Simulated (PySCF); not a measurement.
Isomers of C5H11P, mass 102.060 u with the commonest isotopes. The calculation used PySCF, PBE0-D3(BJ)/def2-SVP geometry optimisation, gas phase. One conformer each, none proved a minimum here; rigid rotors.

Question: Order these by out-of-plane moment Σ m c² = (Ia + Ib − Ic)/2, largest first.
A. `[CH3:1][CH2:2][PH:3][CH:4]1[CH2:5][CH2:6]1` with C1–C2–P3–C4 168°, C2–P3–C4–C5 -64°
B. `[CH3:1][CH2:2][CH2:3][P:4]1[CH2:5][CH2:6]1` with C1–C2–C3–P4 -67°, C2–C3–P4–C5 151°
C. `[CH2:1]=[CH:2][CH2:3][PH:4][CH2:5][CH3:6]` with C1–C2–C3–P4 -112°, C2–C3–P4–C5 171°, C3–P4–C5–C6 -169°

Answer: B (29.85 u·Å²), C (22.85 u·Å²), A (18.57 u·Å²).

Question: Order these by rotational constant A, smallest first.
A. `[CH3:1][CH2:2][CH2:3][P:4]1[CH2:5][CH2:6]1` with C1–C2–C3–P4 -67°, C2–C3–P4–C5 151°
B. `[CH2:1]=[CH:2][CH2:3][PH:4][CH2:5][CH3:6]` with C1–C2–C3–P4 -112°, C2–C3–P4–C5 171°, C3–P4–C5–C6 -169°
C. `[CH3:1][CH2:2][PH:3][CH:4]1[CH2:5][CH2:6]1` with C1–C2–P3–C4 168°, C2–P3–C4–C5 -64°

Answer: A (5479 MHz), C (6960 MHz), B (9574 MHz).

Question: Order these by radius of gyration √(Σ m r²/M), largest first.
A. `[CH3:1][CH2:2][CH2:3][P:4]1[CH2:5][CH2:6]1` with C1–C2–C3–P4 -67°, C2–C3–P4–C5 151°
B. `[CH3:1][CH2:2][PH:3][CH:4]1[CH2:5][CH2:6]1` with C1–C2–P3–C4 168°, C2–P3–C4–C5 -64°
C. `[CH2:1]=[CH:2][CH2:3][PH:4][CH2:5][CH3:6]` with C1–C2–C3–P4 -112°, C2–C3–P4–C5 171°, C3–P4–C5–C6 -169°

Answer: C (2.197 Å), B (1.983 Å), A (1.856 Å).

```csv
SMILES,point group,Ia (u·Å²),Ib (u·Å²),Ic (u·Å²),κ,μa (D),μb (D),μc (D)
CCPC1CC1,C1,72.61,347.47,382.94,-0.95,0.35,1.30,0.04
CCCP1CC1,C1,92.24,289.04,321.57,-0.91,0.29,0.26,1.20
C=CCPCC,C1,52.79,462.67,469.75,-1.00,0.42,1.20,0.31
```

Run times: 3 timed runs behind this (PBE0-D3(BJ)/def2-SVP geometry optimisation; inputs of 17 atoms) needed 24 to 58 s of wall time each, on one thread of various AMD EPYC, Arm Neoverse and Intel Xeon processors. The hosts were shared with other jobs, which can slow a run.
